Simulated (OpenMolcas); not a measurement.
# A workflow on CF3 (SMILES F[C](F)F)

Aim: a single-point energy (ROHF/ANO-RCC-MB), then the energy (CASSCF(3,3)/ANO-RCC-VDZP), then the energy along one coordinate (CASPT2(3,3)/ANO-RCC-VDZP), then the energy along one coordinate (SC-NEVPT2(3,3)/ANO-RCC-VDZP), then the energy along one coordinate (MC-PDFT[tPBE](3,3)/ANO-RCC-VDZP) of CF3. 

The calculation is run with OpenMolcas 26.06.

## (1) The structure to begin with

CF3: 4 atoms, total charge 0, spin state doublet. As SMILES, `F[C](F)F`. Geometry: relaxed at PBE0-D4/def2-TZVP.

Bond lengths: F1–C2 1.313 Å, C2–F3 1.313 Å, C2–F4 1.313 Å. Angles: F1–C2–F3 111.4°, F1–C2–F4 111.4°, F3–C2–F4 111.4°.

## (2) The energy at ROHF/ANO-RCC-MB (DKH2) (run 1)

The input, coord.xyz:

```xyz
4

F     -1.227500     0.024900     0.265400
C     -0.039500    -0.059500    -0.286700
F      0.658900    -1.044900     0.227300
F      0.608100     1.079500    -0.205900
```

The input, step1.input:

```
* CF3 Hartree-Fock
&gateway
coord = coord.xyz
basis = ANO-RCC-MB
group = NoSym
&seward
&scf
uhf
spin = 2
prorbitals = 0
&rasscf
fileorb = $Project.UnaOrb
spin = 2
nactel = 1 0 0
inactive = 16
ras2 = 1
outorbitals = Canonical
orblisting = Nothing
```

On the command line:

```sh
export MOLCAS_MEM=1860
pymolcas step1.input > step1.log
```

The program printed (excerpt; [...] marks lines left out):

```text
--- Start Module: gateway ---
[...]
--- Stop Module: gateway /rc=_RC_ALL_IS_WELL_ ---
[...]
      Basis functions           20
[...]
--- Start Module: scf ---
[...]
       Convergence after  10 Iterations
[...]
::    Total SCF energy                               -336.2260954588
[...]
      Total spin, S                                     0.5018027376
[...]
--- Stop Module: scf /rc=_RC_ALL_IS_WELL_ ---
--- Start Module: rasscf ---
[...]
      Number of active orbitals                  1
[...]
      Spin quantum number                      0.5
[...]
      Active orbitals                            1
[...]
      Number of CSFs                             1
[...]
      Number of root(s) required                 1
[...]
      Convergence after  5 iterations
[...]
      printout of CI-coefficients larger than  0.05 for root  1
      energy=    -336.225107
      conf/sym  1     Coeff  Weight
             1  u   1.00000 1.00000
      Natural orbitals and occupation numbers for root  1
      sym 1:   1.000000
      ************************************************************************************************************************
      *                                                    Final results                                                     *
[...]
::    RASSCF root number  1 Total energy:   -336.22510719
[...]
      Total electronic charge=   33.000000
      Total            charge=   -0.000000
[...]
      Dipole Moment (debye):
      Origin of the operator (angstrom)=    0.0040    0.0060    0.0291
                   X= -1.0366E-01               Y= -1.5656E-01               Z= -7.5250E-01           Total=  7.7558E-01
      Quadrupole Moment (debye*angstrom):
[...]
--- Stop Module: rasscf /rc=_RC_ALL_IS_WELL_ ---
[...]
```

Wall time 2.7 s (1 thread of Arm Neoverse V2, shared host); peak memory 0.38 GiB.

## (3) A single-point energy at CASSCF(3,3)/ANO-RCC-VDZP (DKH2) (run 2)

coord.xyz is that of step 2.

The input, step2.inp:

```
&GATEWAY
 COORD = coord.xyz
 BASIS = ANO-RCC-MB
 GROUP = NoSym

&SEWARD

&RASSCF
 FILEORB = $CurrDir/step1.RasOrb
 ALTER = 1
 1 5 16
 SPIN = 2
 NACTEL = 3 0 0
 INACTIVE = 15
 RAS2 = 3
 ORBLISTING = Nothing
>>> COPY $Project.RunFile RUNFIL1
>>> COPY $Project.RasOrb INPORB

&GATEWAY
 COORD = coord.xyz
 BASIS = ANO-RCC-VDZP
 GROUP = NoSym

&SEWARD
>>> COPY $Project.RunFile RUNFIL2

&EXPBAS

&RASSCF
 FILEORB = $Project.ExpOrb
 SPIN = 2
 NACTEL = 3 0 0
 INACTIVE = 15
 RAS2 = 3
 ORBLISTING = Nothing
 ORBAPPEAR = Compact
```

On the command line:

```sh
export MOLCAS_MEM=1860
pymolcas step2.inp > step2.log
```

The program printed (excerpt; [...] marks lines left out):

```text
--- Start Module: gateway ---
[...]
      Basis functions           20
[...]
      Number of active orbitals                  3
[...]
      Spin quantum number                      0.5
[...]
      Active orbitals                            3
[...]
      Number of CSFs                             8
[...]
      Number of root(s) required                 1
[...]
      Convergence after 31 iterations
[...]
      printout of CI-coefficients larger than  0.05 for root  1
      energy=    -336.242716
      conf/sym  111     Coeff  Weight
             1  2u0   0.99503 0.99008
             8  0u2   0.09155 0.00838
      Natural orbitals and occupation numbers for root  1
      sym 1:   1.980998   1.000049   0.018953
      ************************************************************************************************************************
      *                                                    Final results                                                     *
[...]
::    RASSCF root number  1 Total energy:   -336.24271556
[...]
      Basis functions           56
[...]
      Convergence after 15 iterations
[...]
::    RASSCF root number  1 Total energy:   -336.55589651
[...]
      Total electronic charge=   33.000000
      Total            charge=   -0.000000
[...]
```

Wall time 7.2 s (1 thread of Arm Neoverse V2, shared host); peak memory 0.39 GiB.

(Part 1 of 4 ends here.)
